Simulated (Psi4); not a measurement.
# BH2O (SMILES B[O]): UB3LYP/cc-pVDZ (sweep point 7)

Aim: the vertical doublet–quartet gap of BH2O at UB3LYP/cc-pVDZ (sweep point 7), from 2 runs. 

The calculation is run with Psi4 1.11.

4 further runs of the same task are left out: 4 set aside as unsound or not needed.

### 1 The system as given

The species is BH2O (4 atoms), meant as a doublet with charge 0. As SMILES, `B[O]`. The coordinates come from a PBE0-D4/def2-TZVP relaxation.

Bond lengths: B1–O2 1.281 Å, B1–H3 1.211 Å, B1–H4 1.211 Å. Angles: O2–B1–H3 119.9°, O2–B1–H4 119.9°, H3–B1–H4 120.2°.

### 2 The energy at UB3LYP/cc-pVDZ (sweep point 7)

The input, job.inp:

```
memory 1.6 GB

molecule {
  0 2
  B     -0.001100    -0.010300    -0.015100
  O      1.025300    -0.340800     0.676900
  H     -1.052600    -0.587700     0.151600
  H      0.083900     0.878500    -0.833600
  symmetry c1
}

set globals {
  reference            uks
  puream               true
  scf_type             pk
  dft_radial_points    150
  dft_spherical_points 974
  maxiter              150
}

e, wfn = energy('b3lyp/cc-pVDZ', return_wfn=True)
```

Launch:

```sh
psi4 job.inp job.out -n 1
```

job.out, shortened:

```text
[...]
  Running in c1 symmetry.
[...]
  Nuclear repulsion =   25.066185915136671
[...]
  Multiplicity = 2
[...]
  Nalpha       = 8
  Nbeta        = 7
[...]
    Number of basis functions: 38
[...]
   @UKS iter   1:  -101.13075188558240   -4.95930e-01   1.33472e-02 ADIIS/DIIS
[...]
   @UKS iter   9:  -101.25382384441394   -1.67527e-08   5.48672e-07 DIIS
[...]
   @S^2 Observed:                7.575591401E-01
[...]
    Orbital Energies [Eh]
    ---------------------
    Alpha Occupied:
       1A    -19.206618     2A     -6.787135     3A     -1.032026
       4A     -0.517697     5A     -0.467156     6A     -0.427709
       7A     -0.388036     8A     -0.324902
    Alpha Virtual:
       9A     -0.016010    10A      0.109332    11A      0.127636
      12A      0.204895    13A      0.234564    14A      0.301256
      15A      0.301583    16A      0.513527    17A      0.564868
      18A      0.604358    19A      0.630390    20A      0.812620
      21A      0.826821    22A      0.983798    23A      0.997508
      24A      1.044207    25A      1.152734    26A      1.286967
[...]
  @UKS Final Energy:  -101.25382384441394
   => Energetics <=
    Nuclear Repulsion Energy =             25.0661859151366713
    One-Electron Energy =                -187.1000452035780199
    Two-Electron Energy =                  71.5728633035334667
    DFT Exchange-Correlation Energy =     -10.7928278595060405
    Empirical Dispersion Energy =           0.0000000000000000
    VV10 Nonlocal Energy =                  0.0000000000000000
    Total Energy =                       -101.2538238444139438
[...]
 Multipole Moments:
 ------------------------------------------------------------------------------------
     Multipole            Electronic (a.u.)      Nuclear  (a.u.)        Total (a.u.)
 ------------------------------------------------------------------------------------
 L = 1.  Multiply by 2.5417464519 to convert [e a0] to [Debye]
 Dipole X            :          0.9787872           -1.3939566           -0.4151694
 Dipole Y            :         -0.3153554            0.4490229            0.1336676
 Dipole Z            :          0.6600830           -0.9399742           -0.2798912
 Magnitude           :                                                    0.5182391
[...]
```

It took 14 s on 1 thread of AMD EPYC 7R43 (Zen 3), shared host; peak memory 0.89 GiB.

### 3 The quartet, same level

The input, calc.inp:

```
memory 1600 MB

molecule {
  0 4
  B     -0.001100    -0.010300    -0.015100
  O      1.025300    -0.340800     0.676900
  H     -1.052600    -0.587700     0.151600
  H      0.083900     0.878500    -0.833600
  units angstrom
  symmetry c1
}

set basis cc-pVDZ
set reference uks
set puream true
set scf_type pk
set dft_radial_points 150
set dft_spherical_points 974
set maxiter 150

E, wfn = energy('b3lyp', return_wfn=True)
```

Launch:

```sh
psi4 calc.inp calc.out -n 1
```

calc.out, shortened:

```text
[...]
  Running in c1 symmetry.
[...]
  Nuclear repulsion =   25.066185915136671
[...]
  Multiplicity = 4
[...]
  Nalpha       = 9
  Nbeta        = 6
[...]
    Number of basis functions: 38
[...]
   @UKS iter   1:  -100.94680023764607   -3.11978e-01   7.46723e-03 DIIS/ADIIS
[...]
   @UKS iter   8:  -101.00527587009246   -3.64540e-09   2.91157e-07 DIIS
[...]
   @S^2 Observed:                3.757003077E+00
[...]
    Orbital Energies [Eh]
    ---------------------
    Alpha Occupied:
       1A    -19.297062     2A     -6.767514     3A     -1.126553
       4A     -0.565843     5A     -0.530322     6A     -0.510800
       7A     -0.468680     8A     -0.353862     9A     -0.125425
    Alpha Virtual:
      10A      0.101738    11A      0.108891    12A      0.194897
      13A      0.226513    14A      0.272392    15A      0.293434
      16A      0.492257    17A      0.548494    18A      0.586908
      19A      0.606789    20A      0.772006    21A      0.781908
      22A      0.894961    23A      0.971599    24A      1.006232
      25A      1.138358    26A      1.249795    27A      1.516750
[...]
  @UKS Final Energy:  -101.00527587009246
   => Energetics <=
    Nuclear Repulsion Energy =             25.0661859151366713
    One-Electron Energy =                -186.2656326772026318
    Two-Electron Energy =                  70.9666510685388516
    DFT Exchange-Correlation Energy =     -10.7724801765653364
    Empirical Dispersion Energy =           0.0000000000000000
    VV10 Nonlocal Energy =                  0.0000000000000000
    Total Energy =                       -101.0052758700924613
[...]
 Multipole Moments:
 ------------------------------------------------------------------------------------
     Multipole            Electronic (a.u.)      Nuclear  (a.u.)        Total (a.u.)
 ------------------------------------------------------------------------------------
 L = 1.  Multiply by 2.5417464519 to convert [e a0] to [Debye]
 Dipole X            :          1.5041018           -1.3939566            0.1101452
 Dipole Y            :         -0.4844166            0.4490229           -0.0353936
 Dipole Z            :          1.0141621           -0.9399742            0.0741879
 Magnitude           :                                                    0.1374355
[...]
```

Run time: 14 s. Hardware: 1 thread of AMD EPYC 7R43 (Zen 3), shared host; peak memory 0.89 GiB.

### 4 Results

At UB3LYP/cc-pVDZ (sweep point 7):

| quantity | value |
| --- | --- |
| doublet: total energy | -101.25382 Eh |
| doublet: dipole moment | 1.32 D |
| doublet: HOMO energy (highest over α and β) | -8.84 eV |
| doublet: LUMO energy (lowest over α and β) | -4.68 eV |
| doublet: ⟨S²⟩ | 0.758 |
| quartet: total energy | -101.00528 Eh |
| quartet: dipole moment | 0.35 D |
| quartet: HOMO energy (highest over α and β) | -3.41 eV |
| quartet: ⟨S²⟩ | 3.757 |
| vertical energy of the quartet above the doublet | 6.763 eV |

In words: At this shape the quartet lies 6.76 eV (156 kcal/mol) above the doublet.
